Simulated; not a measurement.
Basis-set extrapolation for `C=CCC(C)C` (PBE0-D4/def2-TZVP geometry, frozen core, the Gaussian-basis code of the program). Multiplicity 1, RHF reference.

```csv
,def2-TZVPP,def2-QZVPP
HF,-234.263195,-234.274124
MP2 correlation,-1.034672,-1.098714
CCSD(T) correlation,-1.143201,not run
```

Energies in hartree. Use E(X) = E(∞) + A·exp(−7.88·√X) for Hartree–Fock and E(X) = E(∞) + B·X^(−2.97) for correlation, with X = 3 and 4, and add CCSD(T) minus MP2 of the smaller set to the MP2 limit.

Problem. What is the CCSD(T) energy at the basis-set limit?

Solution. HF limit: -234.274124 + (-0.010929) × 0.13774 = -234.27563. MP2 limit: -1.098714 + (-0.064042) × 0.74074 = -1.14615. Higher-order term: -1.143201 − (-1.034672) = -0.10853. Total: -235.53031 hartree, 3.37 eV below CCSD(T)/def2-TZVPP.

Wall-clock time of a run on this molecule: CCSD(T)/def2-TZVPP single point, 12 s. It ran on one NVIDIA H100 GPU, with 2 threads of AMD EPYC 7R13. Shared host and GPU; development build.
